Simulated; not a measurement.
## Which method gave which barrier?

Saddle point of CH2F3 (charge -1), singlet ([CH₂F₂ ([F][CH2][F]) + F]⁻ → [CH₂F₂ ([F][CH2][F]) + F]⁻; bonds formed: C2–F4; bonds broken: F1–C2), PBE0-D4/def2-TZVPD structure:

```
6
angstrom
F -1.4804 -1.0200 -0.0810
C -0.0012 0.0005 0.0038
F 0.3570 -0.2070 -1.2565
F 1.3926 1.0711 0.3907
H -0.6430 0.8380 0.2016
H 0.3752 -0.6826 0.7414
```

Computed with an electronic-structure code (basis: def2-TZVPPD, with def2-QZVPPD for the basis limit); correlated methods freeze the cores. B3LYP uses VWN-RPA correlation. Extrapolation: Hartree–Fock as exp(−7.88 √X), correlation as X^−2.97. Four methods, as single points on the PBE0-D4 structures, gave these electronic barriers from the start structure: 59.7, 74.3, 86.0, 113.0 kJ/mol.

Task: The methods were, in alphabetical order, B3LYP-D4, CCSD(T), HF, SPW92. Which gave which? (Judge from chemistry; the calculation decides.)

Result: By the calculation: SPW92 59.7; B3LYP-D4 74.3; CCSD(T) 86.0; HF 113.0 kJ/mol. For comparison, CCSD(T) at an estimated basis limit (MP2 extrapolated from triple and quadruple zeta, plus CCSD(T) − MP2 in triple zeta) gives 84.7 kJ/mol.

T1 diagnostic: at most 0.019.

Labels in which every atom is bracketed show which atoms are joined, not bond orders.

For scale, one of the runs: CCSD(T)/def2-TZVPPD, 191 basis functions (an equivalent command: `dft run in.yaml --threads 4`). Hardware: 4 CPU threads, shared host. Wall time 48 s; peak host memory 2.4 GiB.
